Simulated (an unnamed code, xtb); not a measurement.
**A geometry optimisation of CO2S2 with r2SCAN-D4/def2-SVP**

The starting geometry of this gas-phase singlet was built from a drawn formula by distance geometry and a force field; its bonds are those of `S=C1OSO1`.

```xyz
5

C    -1.9565   -0.3172   -1.4078
O    -0.8308    0.2944   -1.5456
O    -2.8527    0.6727   -1.7076
S    -2.3644   -1.8419   -0.9219
S    -1.5718    1.6888   -1.9979
```

Q: Where would you expect an optimisation with r2SCAN-D4/def2-SVP to take it?

A: It keeps its bonds, and is `S=C1OSO1`.

The energy falls by 0.38 eV over 7 steps:

```
step  E − E(last) (eV)
   1             0.384
   2             0.163
   3             0.034
   4             0.001
   5             0.000
   6             0.000
   7             0.000
```

Final geometry (Å):

```xyz
5

C    -2.0096   -0.3333   -1.3853
O    -0.8078    0.2496   -1.5390
O    -2.8700    0.6492   -1.7050
S    -2.3390   -1.8435   -0.9285
S    -1.5498    1.7748   -2.0229
```

From the same start GFN2-xTB reaches the same bonding as this run.

No frequencies were run, so the end isn't proven a minimum. Run with the unnamed code, 31 s on 1 thread of Arm Neoverse N1, with other jobs on the host.
